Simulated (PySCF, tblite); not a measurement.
# C3H4N2: deprotonation

What do calculations give for the deprotonation of C3H4N2 (`c1cn[nH]c1`)?

Programs: tblite 0.8.0 and PySCF 2.14.0, with routines of our own; each step states its level. All values are computed. Atoms count from 0.

## 1. The starting structure

9 atoms, charge 0, multiplicity 1; geometry from: start built from the parent or by distance geometry.

## 2. Geometry optimisation with GFN2-xTB

The job: settings as JSON, then the geometry in Å.

```
{"job": {"kind": "relax", "xc": "GFN2-xTB", "basis": "xTB"}, "charge": 0, "multiplicity": 1}
C      0.198100     0.943900     0.093700
C      1.253900     0.118600    -0.115200
N      0.747700    -1.130100    -0.192600
N     -0.570000    -1.101200    -0.107400
C     -0.947300     0.147300     0.108200
H      0.178200     2.037800     0.220600
H      2.315700     0.369900    -0.160200
H     -1.221200    -1.915600    -0.123500
H     -1.927900     0.541200     0.226100
```

Command:

```sh
> OMP_NUM_THREADS=1 python redox_run.py task.json out
```

The driver reads the jobs from task.json and runs them one after another.

Log:

```text
step      E/eV     max force
  0    -388.19015    2.876
  1    -388.39232    1.260
  2    -388.46380    0.836
  3    -388.50854    0.629
  4    -388.52472    0.359
  5    -388.53365    0.293
  6    -388.54536    0.264
  7    -388.55028    0.187
  8    -388.55203    0.092
  9    -388.55258    0.050
 10    -388.55275    0.038
 11    -388.55282    0.032
 12    -388.55289    0.028
 13    -388.55294    0.030
 14    -388.55297    0.017
 15    -388.55299    0.010
 16    -388.55300    0.008
```

The steps of the relaxation:

| step | energy from step 0 (eV) | largest force (eV/Å) |
| --- | --- | --- |
| 0 | 0.0000 | 2.8758 |
| 1 | -0.2022 | 1.2600 |
| 2 | -0.2736 | 0.8362 |
| 3 | -0.3184 | 0.6289 |
| 4 | -0.3346 | 0.3587 |
| 5 | -0.3435 | 0.2926 |
| 6 | -0.3552 | 0.2636 |
| 7 | -0.3601 | 0.1867 |
| 8 | -0.3619 | 0.0920 |
| 9 | -0.3624 | 0.0501 |
| 10 | -0.3626 | 0.0377 |
| 11 | -0.3627 | 0.0318 |
| 12 | -0.3627 | 0.0285 |
| 13 | -0.3628 | 0.0298 |
| 14 | -0.3628 | 0.0170 |
| 15 | -0.3628 | 0.0104 |
| 16 | -0.3628 | 0.0081 |

Distances of close pairs at the start and the end, largest changes first:

| bond | before (Å) | after (Å) | change (Å) |
| --- | --- | --- | --- |
| C0–C1 | 1.356 | 1.403 | +0.047 |
| N3–H7 | 1.043 | 1.008 | -0.035 |
| C1–N2 | 1.350 | 1.317 | -0.032 |
| C0–H5 | 1.101 | 1.070 | -0.031 |
| N3–C4 | 1.322 | 1.349 | +0.027 |
| C0–C4 | 1.395 | 1.374 | -0.022 |
| C1–H6 | 1.092 | 1.071 | -0.021 |
| N2–N3 | 1.321 | 1.329 | +0.008 |

The final coordinates are the input of the step that follows.

## 3. Harmonic vibrations with GFN2-xTB

The job: settings as JSON, then the geometry in Å.

```
{"job": {"kind": "ir", "xc": "GFN2-xTB", "basis": "xTB"}, "charge": 0, "multiplicity": 1}
C      0.167909     0.993854     0.098614
C      1.219428     0.086393    -0.101907
N      0.767398    -1.146149    -0.209857
N     -0.552441    -1.055929    -0.083652
C     -0.963476     0.214876     0.104509
H      0.234535     2.054879     0.219910
H      2.269972     0.285509    -0.170003
H     -1.118651    -1.887870    -0.132892
H     -1.997552     0.466423     0.224918
```

Log:

```text
mode    cm-1     km/mol
  1     557.4     22.21
  2     610.8      5.73
  3     661.4     47.65
  4     788.3     12.77
  5     822.2      8.53
  6     857.9      0.53
  7     872.2      2.89
  8     888.2      9.23
  9    1043.4     16.23
 10    1058.9     20.46
 11    1119.5      9.07
 12    1179.6     23.80
 13    1207.6     19.15
 14    1363.3      5.02
 15    1390.9     37.30
 16    1420.9      1.52
 17    1531.1     22.78
 18    3171.1      8.51
 19    3177.2     28.68
 20    3192.6     24.30
 21    3458.4     12.96
ZPE 181.670  H(298)-E 194.073  G(298)-E 112.712 kJ/mol  S 272.89 J/(mol K)
```

The strongest bands and the atoms that carry them (share of the mass-weighted mode):

| cm⁻¹ | km/mol | atoms |
| --- | --- | --- |
| 557 | 22.2 | N3 44 %, H7 18 %, C4 18 % |
| 661 | 47.6 | H7 48 %, N2 28 %, C1 16 % |
| 1059 | 20.5 | H5 57 %, H8 14 %, N2 12 % |
| 1180 | 23.8 | H7 34 %, N2 22 %, H6 14 %, N3 12 % |
| 1391 | 37.3 | C0 25 %, C1 25 %, N2 19 %, C4 19 % |
| 1531 | 22.8 | C1 30 %, C4 26 %, C0 20 %, N2 16 % |
| 3177 | 28.7 | H6 78 % |
| 3193 | 24.3 | H5 71 %, H6 11 % |

## 4. Geometry optimisation at PBE0-D3(BJ)/ma-def2-SVP

The job, as its differences from that of step 3:

```diff
@@ -1,2 +1,2 @@
-{"job": {"kind": "ir", "xc": "GFN2-xTB", "basis": "xTB"}, "charge": 0, "multiplicity": 1}
+{"job": {"xc": "PBE0", "basis": "ma-def2-SVP", "d3": "d3bj", "grid": 1, "kind": "geom"}, "charge": 0, "multiplicity": 1}
 C      0.167909     0.993854     0.098614
```

Log:

```text
step   0  E = -225.79254146  max force = 0.015613
step   1  E = -225.79360717  max force = 0.003056
step   2  E = -225.79361860  max force = 0.000309
optimisation converged
```

It took 12 s on 1 thread of Intel Xeon Platinum 8259CL at 2.50GHz, shared host.

The steps of the relaxation:

| step | energy from step 0 (eV) | largest force component (eV/Å) |
| --- | --- | --- |
| 0 | 0.0000 | 0.8029 |
| 1 | -0.0290 | 0.1571 |
| 2 | -0.0293 | 0.0159 |

Distances of close pairs at the start and the end, largest changes first:

| bond | before (Å) | after (Å) | change (Å) |
| --- | --- | --- | --- |
| C1–H6 | 1.071 | 1.089 | +0.018 |
| C4–H8 | 1.071 | 1.088 | +0.017 |
| C0–H5 | 1.070 | 1.087 | +0.017 |
| C0–C1 | 1.403 | 1.414 | +0.010 |
| C1–N2 | 1.317 | 1.326 | +0.008 |
| C0–C4 | 1.374 | 1.382 | +0.008 |
| N3–C4 | 1.349 | 1.353 | +0.004 |
| N3–H7 | 1.008 | 1.011 | +0.004 |

The end geometry stands in the next job.

| at the end point | value |
| --- | --- |
| point group (found at 0.08 Å tolerance) | Cs |
| rotational constants (GHz, main isotopes) | 9.681, 9.499, 4.795 |
| dipole moment (D) | 2.42 |

## 5. Harmonic vibrations (C₃H₄N₂): PBE0-D3(BJ)/ma-def2-SVP

The job: settings as JSON, then the geometry in Å.

```
{"job": {"xc": "PBE0", "basis": "ma-def2-SVP", "d3": "d3bj", "grid": 2, "kind": "hessian"}, "charge": 0, "multiplicity": 1}
C      0.169735     1.000665     0.095275
C      1.223061     0.078615    -0.101648
N      0.770055    -1.162916    -0.206168
N     -0.549595    -1.054465    -0.080495
C     -0.969574     0.218838     0.102667
H      0.231268     2.079396     0.215266
H      2.292697     0.273624    -0.170989
H     -1.119348    -1.888792    -0.128056
H     -2.022036     0.468093     0.222137
```

Log:

```text
coarse grid: 7864 points
cycle   1  E = -225.7366341269  dE =  9.232e-01  |g| = 3.369e-01  |ddm| = 3.789e+00
cycle   2  E = -225.7082165905  dE =  2.842e-02  |g| = 4.937e-01  |ddm| = 1.103e+00
cycle   3  E = -225.7670502433  dE = -5.883e-02  |g| = 7.273e-02  |ddm| = 6.085e-01
cycle   4  E = -225.7681129279  dE = -1.063e-03  |g| = 2.996e-02  |ddm| = 1.275e-01
cycle   5  E = -225.7683281843  dE = -2.153e-04  |g| = 5.975e-03  |ddm| = 3.655e-02
cycle   6  E = -225.7683329133  dE = -4.729e-06  |g| = 3.688e-03  |ddm| = 9.426e-03
cycle   7  E = -225.7683359062  dE = -2.993e-06  |g| = 7.656e-04  |ddm| = 5.198e-03
final grid: 77096 points
cycle   8  E = -225.7936341229  dE = -1.756e-05  |g| = 5.405e-03  |ddm| = 3.699e-02
cycle   9  E = -225.7936323691  dE =  1.754e-06  |g| = 6.243e-03  |ddm| = 1.325e-02
cycle  10  E = -225.7936417082  dE = -9.339e-06  |g| = 8.760e-04  |ddm| = 7.343e-03
cycle  11  E = -225.7936418804  dE = -1.722e-07  |g| = 2.358e-04  |ddm| = 1.129e-03
cycle  12  E = -225.7936418926  dE = -1.224e-08  |g| = 5.110e-05  |ddm| = 3.319e-04
cycle  13  E = -225.7936418931  dE = -4.345e-10  |g| = 2.942e-05  |ddm| = 9.296e-05
cycle  14  E = -225.7936418933  dE = -1.945e-10  |g| = 8.476e-06  |ddm| = 4.106e-05
cycle  15  E = -225.7936418933  dE = -1.592e-11  |g| = 1.504e-06  |ddm| = 1.035e-05
converged SCF energy = -225.7936418933

mode    cm-1
  1     599.1
  2     641.1
  3     703.1
  4     759.2
  5     854.8
  6     905.7
  7     923.2
  8     944.6
  9    1051.3
 10    1065.4
 11    1160.7
 12    1224.5
 13    1299.5
 14    1420.9
 15    1463.3
 16    1514.1
 17    1594.0
 18    3266.0
 19    3280.3
 20    3298.1
 21    3696.9
ZPE 189.402  H(298)-E 201.520  G(298)-E 120.510 kJ/mol  S 271.71 J/(mol K)
```

It took 2.2 min on 1 thread of Intel Xeon Platinum 8259CL at 2.50GHz, shared host; peak memory 1.6 GiB.

Zero-point energy 189.40 kJ/mol (xTB gave 181.67).

## 6. Single point (C₃H₄N₂): wB97X-D3(BJ)/ma-def2-TZVP

Geometry: PBE0-D3(BJ)/ma-def2-SVP.

The job, as its differences from that of step 5:

```diff
@@ -1,2 +1,2 @@
-{"job": {"xc": "PBE0", "basis": "ma-def2-SVP", "d3": "d3bj", "grid": 2, "kind": "hessian"}, "charge": 0, "multiplicity": 1}
+{"job": {"kind": "sp", "xc": "wB97X", "basis": "ma-def2-TZVP", "d3": "d3bj", "grid": 2}, "charge": 0, "multiplicity": 1}
 C      0.169735     1.000665     0.095275
```

Log:

```text
coarse grid: 7864 points
cycle   1  E = -226.3556159001  dE =  1.182e+00  |g| = 3.577e-01  |ddm| = 2.463e+00
cycle   2  E = -226.3690252072  dE = -1.341e-02  |g| = 3.334e-01  |ddm| = 6.217e-01
cycle   3  E = -226.3903045739  dE = -2.128e-02  |g| = 5.331e-02  |ddm| = 2.314e-01
cycle   4  E = -226.3909802342  dE = -6.757e-04  |g| = 1.363e-02  |ddm| = 7.875e-02
cycle   5  E = -226.3910338922  dE = -5.366e-05  |g| = 6.128e-03  |ddm| = 2.601e-02
cycle   6  E = -226.3910459986  dE = -1.211e-05  |g| = 1.733e-03  |ddm| = 9.939e-03
cycle   7  E = -226.3910474203  dE = -1.422e-06  |g| = 1.016e-03  |ddm| = 4.645e-03
final grid: 77096 points
cycle   8  E = -226.3739696563  dE = -3.403e-05  |g| = 2.610e-03  |ddm| = 4.224e-02
cycle   9  E = -226.3739703527  dE = -6.964e-07  |g| = 2.320e-03  |ddm| = 5.964e-03
cycle  10  E = -226.3739713914  dE = -1.039e-06  |g| = 3.967e-04  |ddm| = 1.502e-03
cycle  11  E = -226.3739714389  dE = -4.749e-08  |g| = 2.316e-04  |ddm| = 6.749e-04
cycle  12  E = -226.3739714547  dE = -1.578e-08  |g| = 4.755e-05  |ddm| = 2.348e-04
cycle  13  E = -226.3739714565  dE = -1.830e-09  |g| = 2.410e-05  |ddm| = 1.231e-04
converged SCF energy = -226.3739714565
```

Run time: 10 s. Hardware: 1 thread of Intel Xeon Platinum 8259CL at 2.50GHz, shared host; peak memory 0.64 GiB.

## 7. Optimising the geometry with GFN2-xTB

This step treats C₃H₃N₂−, `c1cn[n-]c1`.

The job: settings as JSON, then the geometry in Å.

```
{"job": {"kind": "relax", "xc": "GFN2-xTB", "basis": "xTB"}, "charge": -1, "multiplicity": 1}
C      0.186000     0.994500     0.090000
C      1.212300     0.087300    -0.124700
N      0.787500    -1.170500    -0.203000
N     -0.552100    -1.039800    -0.101100
C     -0.972800     0.215000     0.114000
H      0.220300     2.077700     0.206500
H      2.293100     0.279500    -0.182000
H     -2.010600     0.477100     0.227200
```

Log:

```text
step      E/eV     max force
  0    -379.61285    2.637
  1    -379.78088    0.847
  2    -379.81794    0.528
  3    -379.82498    0.230
  4    -379.82694    0.121
  5    -379.82739    0.093
  6    -379.82768    0.044
  7    -379.82776    0.026
  8    -379.82781    0.028
  9    -379.82787    0.029
 10    -379.82792    0.024
 11    -379.82794    0.012
 12    -379.82795    0.007
```

The steps of the relaxation:

| step | energy from step 0 (eV) | largest force (eV/Å) |
| --- | --- | --- |
| 0 | 0.0000 | 2.6371 |
| 1 | -0.1680 | 0.8470 |
| 2 | -0.2051 | 0.5279 |
| 3 | -0.2121 | 0.2295 |
| 4 | -0.2141 | 0.1209 |
| 5 | -0.2145 | 0.0928 |
| 6 | -0.2148 | 0.0442 |
| 7 | -0.2149 | 0.0261 |
| 8 | -0.2150 | 0.0282 |
| 9 | -0.2150 | 0.0289 |
| 10 | -0.2151 | 0.0235 |
| 11 | -0.2151 | 0.0124 |
| 12 | -0.2151 | 0.0073 |

Close pairs (by a distance rule), those that changed most:

| bond | before (Å) | after (Å) | change (Å) |
| --- | --- | --- | --- |
| C1–H6 | 1.099 | 1.085 | -0.014 |
| N2–N3 | 1.350 | 1.341 | -0.009 |
| C4–H7 | 1.076 | 1.085 | +0.009 |
| C0–H5 | 1.090 | 1.083 | -0.007 |
| N3–C4 | 1.341 | 1.334 | -0.006 |
| C0–C1 | 1.387 | 1.392 | +0.005 |
| C0–C4 | 1.397 | 1.392 | -0.005 |
| C1–N2 | 1.330 | 1.334 | +0.005 |

The end geometry stands in the next job.

## 8. Harmonic vibrations with GFN2-xTB

The job: settings as JSON, then the geometry in Å.

```
{"job": {"kind": "ir", "xc": "GFN2-xTB", "basis": "xTB"}, "charge": -1, "multiplicity": 1}
C      0.184741     1.009323     0.089085
C      1.220616     0.101133    -0.110089
N      0.743244    -1.140941    -0.211328
N     -0.590765    -1.086902    -0.085228
C     -0.939334     0.188505     0.095199
H      0.239221     2.084493     0.208845
H      2.285730     0.296089    -0.182596
H     -1.979727     0.468975     0.223027
```

Log:

```text
mode    cm-1     km/mol
  1     599.3      4.36
  2     664.9      0.00
  3     756.4      0.06
  4     798.5      1.29
  5     813.0      0.00
  6     895.4      2.45
  7     901.5      9.10
  8    1061.9     10.03
  9    1062.4      0.05
 10    1141.5      1.28
 11    1199.4     43.80
 12    1285.2      0.20
 13    1386.0     39.68
 14    1404.6      0.00
 15    1488.5     93.16
 16    2970.1     58.41
 17    2975.6    549.17
 18    3011.2    211.75
ZPE 146.037  H(298)-E 157.975  G(298)-E 79.144 kJ/mol  S 264.40 J/(mol K)
```

The strongest bands and the atoms that carry them (share of the mass-weighted mode):

| cm⁻¹ | km/mol | atoms |
| --- | --- | --- |
| 902 | 9.1 | N3 23 %, N2 23 %, C4 14 %, C1 13 % |
| 1062 | 10.0 | H6 37 %, H7 36 %, N3 11 % |
| 1199 | 43.8 | N3 38 %, N2 38 % |
| 1386 | 39.7 | C1 24 %, C4 24 %, N3 20 %, N2 20 % |
| 1488 | 93.2 | C4 31 %, C1 31 %, C0 14 % |
| 2970 | 58.4 | H5 39 %, H6 34 %, H7 20 % |
| 2976 | 549.2 | H7 52 %, H6 40 % |
| 3011 | 211.8 | H5 53 %, H7 20 %, H6 19 % |

## 9. Optimising the geometry at PBE0-D3(BJ)/ma-def2-SVP

This step treats C3H3N2−, `c1cn[n-]c1`.

The job, as its differences from that of step 8:

```diff
@@ -1,2 +1,2 @@
-{"job": {"kind": "ir", "xc": "GFN2-xTB", "basis": "xTB"}, "charge": -1, "multiplicity": 1}
+{"job": {"xc": "PBE0", "basis": "ma-def2-SVP", "d3": "d3bj", "grid": 1, "kind": "geom"}, "charge": -1, "multiplicity": 1}
 C      0.184741     1.009323     0.089085
```

Log:

```text
step   0  E = -225.21227250  max force = 0.011431
step   1  E = -225.21299811  max force = 0.001312
step   2  E = -225.21300095  max force = 0.000121
optimisation converged
```

Run time: 9.9 s. Hardware: 1 thread of Intel Xeon Platinum 8259CL at 2.50GHz, shared host.

Along the way:

| step | energy from step 0 (eV) | largest force component (eV/Å) |
| --- | --- | --- |
| 0 | 0.0000 | 0.5878 |
| 1 | -0.0197 | 0.0675 |
| 2 | -0.0198 | 0.0062 |

Close pairs (by a distance rule), those that changed most:

| bond | before (Å) | after (Å) | change (Å) |
| --- | --- | --- | --- |
| C0–C4 | 1.392 | 1.405 | +0.014 |
| C0–C1 | 1.392 | 1.405 | +0.014 |
| N3–C4 | 1.334 | 1.345 | +0.010 |
| C1–N2 | 1.334 | 1.345 | +0.010 |
| C4–H7 | 1.085 | 1.095 | +0.009 |
| C1–H6 | 1.085 | 1.095 | +0.009 |
| C0–H5 | 1.083 | 1.091 | +0.008 |
| N2–N3 | 1.341 | 1.343 | +0.002 |

The final coordinates are the input of the step that follows.

| at the end point | value |
| --- | --- |
| point group (found at 0.08 Å tolerance) | C2v |
| rotational constants (GHz, main isotopes) | 9.954, 9.844, 4.950 |

## 10. Harmonic vibrations (C3H3N2−, c1cn[n-]c1, multiplicity 1): PBE0-D3(BJ)/ma-def2-SVP

The job: settings as JSON, then the geometry in Å.

```
{"job": {"xc": "PBE0", "basis": "ma-def2-SVP", "d3": "d3bj", "grid": 2, "kind": "hessian"}, "charge": -1, "multiplicity": 1}
C      0.185200     1.021089     0.086545
C      1.228835     0.099761    -0.106768
N      0.744295    -1.150612    -0.204387
N     -0.592098    -1.095673    -0.082757
C     -0.947655     0.189237     0.091640
H      0.240395     2.104575     0.203162
H      2.304919     0.286561    -0.179327
H     -2.000271     0.463456     0.213689
```

Log:

```text
coarse grid: 7248 points
cycle   1  E = -225.1273035170  dE =  7.502e-01  |g| = 4.002e-01  |ddm| = 3.559e+00
cycle   2  E = -225.0977497430  dE =  2.955e-02  |g| = 5.647e-01  |ddm| = 2.398e+00
cycle   3  E = -225.1834418547  dE = -8.569e-02  |g| = 1.113e-01  |ddm| = 1.618e+00
cycle   4  E = -225.1854024789  dE = -1.961e-03  |g| = 6.194e-02  |ddm| = 1.869e-01
cycle   5  E = -225.1863503048  dE = -9.478e-04  |g| = 4.877e-03  |ddm| = 1.035e-01
cycle   6  E = -225.1863559280  dE = -5.623e-06  |g| = 1.309e-03  |ddm| = 2.428e-02
final grid: 71728 points
cycle   7  E = -225.2130148969  dE = -1.357e-05  |g| = 5.461e-03  |ddm| = 4.959e-02
cycle   8  E = -225.2130099967  dE =  4.900e-06  |g| = 7.125e-03  |ddm| = 2.192e-02
cycle   9  E = -225.2130229920  dE = -1.300e-05  |g| = 1.002e-03  |ddm| = 1.179e-02
cycle  10  E = -225.2130232272  dE = -2.351e-07  |g| = 2.420e-04  |ddm| = 1.518e-03
cycle  11  E = -225.2130232405  dE = -1.333e-08  |g| = 5.984e-05  |ddm| = 5.213e-04
cycle  12  E = -225.2130232413  dE = -8.081e-10  |g| = 1.993e-05  |ddm| = 1.111e-04
cycle  13  E = -225.2130232414  dE = -9.572e-11  |g| = 4.071e-06  |ddm| = 4.148e-05
converged SCF energy = -225.2130232414

mode    cm-1
  1     643.8
  2     707.7
  3     714.2
  4     779.6
  5     812.1
  6     915.7
  7     931.4
  8    1033.2
  9    1059.0
 10    1181.2
 11    1190.4
 12    1277.3
 13    1405.5
 14    1439.0
 15    1507.3
 16    3184.9
 17    3188.8
 18    3232.6
ZPE 150.754  H(298)-E 162.613  G(298)-E 83.841 kJ/mol  S 264.20 J/(mol K)
```

Run time: 1.8 min. Hardware: 1 thread of Intel Xeon Platinum 8259CL at 2.50GHz, shared host; peak memory 1.5 GiB.

Zero-point energy 150.75 kJ/mol (xTB gave 146.04).

## 11. Single point (C₃H₃N₂−, c1cn[n-]c1, multiplicity 1): wB97X-D3(BJ)/ma-def2-TZVP

Geometry: PBE0-D3(BJ)/ma-def2-SVP.

The job, as its differences from that of step 10:

```diff
@@ -1,2 +1,2 @@
-{"job": {"xc": "PBE0", "basis": "ma-def2-SVP", "d3": "d3bj", "grid": 2, "kind": "hessian"}, "charge": -1, "multiplicity": 1}
+{"job": {"kind": "sp", "xc": "wB97X", "basis": "ma-def2-TZVP", "d3": "d3bj", "grid": 2}, "charge": -1, "multiplicity": 1}
 C      0.185200     1.021089     0.086545
```

Log:

```text
coarse grid: 7248 points
cycle   1  E = -225.7464387266  dE =  9.449e-01  |g| = 4.166e-01  |ddm| = 2.444e+00
cycle   2  E = -225.7686658815  dE = -2.223e-02  |g| = 4.220e-01  |ddm| = 1.745e+00
cycle   3  E = -225.8062806680  dE = -3.761e-02  |g| = 7.152e-02  |ddm| = 9.041e-01
cycle   4  E = -225.8073988204  dE = -1.118e-03  |g| = 3.487e-02  |ddm| = 1.232e-01
cycle   5  E = -225.8077091825  dE = -3.104e-04  |g| = 8.289e-03  |ddm| = 6.929e-02
cycle   6  E = -225.8077398287  dE = -3.065e-05  |g| = 1.905e-03  |ddm| = 3.627e-02
cycle   7  E = -225.8077427200  dE = -2.891e-06  |g| = 7.907e-04  |ddm| = 1.655e-02
final grid: 71728 points
cycle   8  E = -225.7916910599  dE = -3.135e-05  |g| = 1.967e-03  |ddm| = 4.342e-02
cycle   9  E = -225.7916918095  dE = -7.496e-07  |g| = 1.174e-03  |ddm| = 5.299e-03
cycle  10  E = -225.7916921169  dE = -3.074e-07  |g| = 2.423e-04  |ddm| = 1.155e-03
cycle  11  E = -225.7916921379  dE = -2.108e-08  |g| = 8.187e-05  |ddm| = 6.641e-04
cycle  12  E = -225.7916921395  dE = -1.603e-09  |g| = 3.829e-05  |ddm| = 1.909e-04
converged SCF energy = -225.7916921395
```

It took 8.2 s on 1 thread of Intel Xeon Platinum 8259CL at 2.50GHz, shared host; peak memory 0.64 GiB.

## 12. Relaxing the molecule with GFN2-xTB

This step treats C₃H₃N₂−, `[c-]1ccn[nH]1`.

The job: settings as JSON, then the geometry in Å.

```
{"job": {"kind": "relax", "xc": "GFN2-xTB", "basis": "xTB"}, "charge": -1, "multiplicity": 1}
C      0.186000     0.994500     0.090000
C      1.212300     0.087300    -0.124700
N      0.787500    -1.170500    -0.203000
N     -0.552100    -1.039800    -0.101100
C     -0.972800     0.215000     0.114000
H      0.220300     2.077700     0.206500
H      2.293100     0.279500    -0.182000
H     -1.107900    -1.879800    -0.123000
```

Log:

```text
step      E/eV     max force
  0    -377.75123    3.059
  1    -377.86672    0.718
  2    -377.88805    0.442
  3    -377.89699    0.294
  4    -377.90114    0.151
  5    -377.90240    0.134
  6    -377.90325    0.109
  7    -377.90428    0.113
  8    -377.90505    0.084
  9    -377.90534    0.033
 10    -377.90540    0.018
 11    -377.90542    0.010
```

Step by step:

| step | energy from step 0 (eV) | largest force (eV/Å) |
| --- | --- | --- |
| 0 | 0.0000 | 3.0594 |
| 1 | -0.1155 | 0.7185 |
| 2 | -0.1368 | 0.4421 |
| 3 | -0.1458 | 0.2936 |
| 4 | -0.1499 | 0.1512 |
| 5 | -0.1512 | 0.1337 |
| 6 | -0.1520 | 0.1088 |
| 7 | -0.1531 | 0.1130 |
| 8 | -0.1538 | 0.0836 |
| 9 | -0.1541 | 0.0334 |
| 10 | -0.1542 | 0.0183 |
| 11 | -0.1542 | 0.0099 |

Distances of close pairs at the start and the end, largest changes first:

| bond | before (Å) | after (Å) | change (Å) |
| --- | --- | --- | --- |
| N3–C4 | 1.341 | 1.366 | +0.025 |
| N2–N3 | 1.350 | 1.375 | +0.025 |
| C0–C4 | 1.397 | 1.420 | +0.023 |
| C1–H6 | 1.099 | 1.087 | -0.012 |
| C0–C1 | 1.387 | 1.393 | +0.007 |
| N3–H7 | 1.007 | 1.012 | +0.005 |
| C0–H5 | 1.090 | 1.090 | -0.000 |
| C1–N2 | 1.330 | 1.330 | +0.000 |

The next job starts from the end point, and lists it.

## 13. Vibrational analysis with GFN2-xTB

The job: settings as JSON, then the geometry in Å.

```
{"job": {"kind": "ir", "xc": "GFN2-xTB", "basis": "xTB"}, "charge": -1, "multiplicity": 1}
C      0.166487     0.968967     0.085597
C      1.227915     0.088327    -0.112486
N      0.808689    -1.169363    -0.219628
N     -0.551833    -1.029549    -0.079522
C     -1.045927     0.230119     0.109971
H      0.271274     2.047353     0.201109
H      2.290500     0.306627    -0.182627
H     -1.100691    -1.878692    -0.125693
```

Log:

```text
mode    cm-1     km/mol
  1     517.5      7.19
  2     596.4      0.08
  3     645.2     44.91
  4     784.3      0.24
  5     829.3      0.52
  6     863.0      5.87
  7     887.2     15.41
  8    1029.9     28.03
  9    1060.1     21.03
 10    1108.7     43.89
 11    1161.8     28.61
 12    1242.2      1.21
 13    1305.1      5.83
 14    1386.4      8.49
 15    1486.0    116.13
 16    2926.2    292.49
 17    2966.7    384.80
 18    3358.0     81.99
ZPE 144.473  H(298)-E 156.820  G(298)-E 75.636 kJ/mol  S 272.29 J/(mol K)
```

The strongest bands and the atoms that carry them (share of the mass-weighted mode):

| cm⁻¹ | km/mol | atoms |
| --- | --- | --- |
| 645 | 44.9 | H7 58 %, N2 17 %, C4 13 % |
| 1030 | 28.0 | N3 46 %, H6 23 %, N2 18 % |
| 1109 | 43.9 | C4 37 %, H6 16 %, N3 13 % |
| 1162 | 28.6 | H6 32 %, C4 24 %, N2 13 %, H7 12 % |
| 1486 | 116.1 | C1 49 %, N2 27 % |
| 2926 | 292.5 | H5 74 %, H6 19 % |
| 2967 | 384.8 | H6 73 %, H5 19 % |
| 3358 | 82.0 | H7 94 % |

(Continued in part 2 of 3.)
